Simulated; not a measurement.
The input, for the program:

```yaml
crystal:
  periodic: [false, false, false]
  atoms:
    - {symbol: Ge, position_ang: [-0.000008, -0.121823, 2.729775]}
    - {symbol: Ge, position_ang: [-0.000015, -0.054440, 0.398639]}
    - {symbol: N, position_ang: [-0.000002, -0.335637, -1.280045]}
    - {symbol: H, position_ang: [0.000025, 0.511900, -1.848369]}
basis:
  gaussian: {orbitals: cc-pVDZ}
magnetization: {spin_polarized: true, initial_magnetization: 6}
correlation: {method: mp2, electrons: outside_noble_gas}
output: {forces: true}
```

```sh
$ dft run in.yaml --threads 1 --pin off --events-out ev --progress --plain --max-ram 2393MiB
```

Q: What does the program do with this input?

A: Converged. The settings were drawn as a stress test.
```
838 factors; integrals over basis functions are off by at most 9.1e-4 eV
mean field evaluation 1: about -114433.7578 eV, gradient 9.9e0 eV
mean field evaluation 2: about -114433.7689 eV, gradient 9.9e0 eV
mean field evaluation 4: about -114435.1103 eV, gradient 1.8e0 eV
mean field evaluation 8: about -114435.3991 eV, gradient 4.0e-1 eV
mean field evaluation 16: about -114435.4198 eV, gradient 2.2e-2 eV
mean field evaluation 32: about -114436.1688 eV, gradient 3.2e-6 eV
mean field evaluation 64: about -114436.1697 eV, gradient 1.1e-1 eV
mean field evaluation 96: about -114435.2834 eV, gradient 1.0e0 eV
mean field evaluation 128: about -114435.8094 eV, gradient 1.7e0 eV
mean field -114436.16883823 eV, -4205.4516371836 hartree, gradient 3.2e-6 eV, S^2 12.037631; 14 other end points of the search recorded, 0 dependent functions left out
29 core orbitals not correlated: weight in the atoms' cores, before any rotation towards them, 0.995 or more for the frozen orbitals, at most 0.006 for the correlated occupied ones
reference -114436.16883823 eV, -4205.4516371836 hartree; 10, 4 occupied and 34, 40 virtual orbitals, 838 factors
second order -5.87546494 eV of doubles, -0.00000000 eV of singles
the calculation of the forces begins
Total energy: -114442.04430317 eV, -4205.6675565376 hartree
Atom 0 at    -0.000008    -0.121823     2.729775 Å, force     0.000139    -1.133509     2.564264 eV/Å
Atom 1 at    -0.000015    -0.054440     0.398639 Å, force    -0.000356     4.059717     4.527926 eV/Å
Atom 2 at    -0.000002    -0.335637    -1.280045 Å, force     0.000174    -3.361403    -7.329311 eV/Å
Atom 3 at     0.000025     0.511900    -1.848369 Å, force     0.000044     0.435195     0.237120 eV/Å
Dipole moment:     0.000023     0.109260    -0.112948 e Å
```

Run time: a run of the MP2/cc-pVDZ calculation behind this (4 atoms in its input) took 17 s on one thread of Arm Neoverse V2. The host was shared with other jobs. The program was a development build.
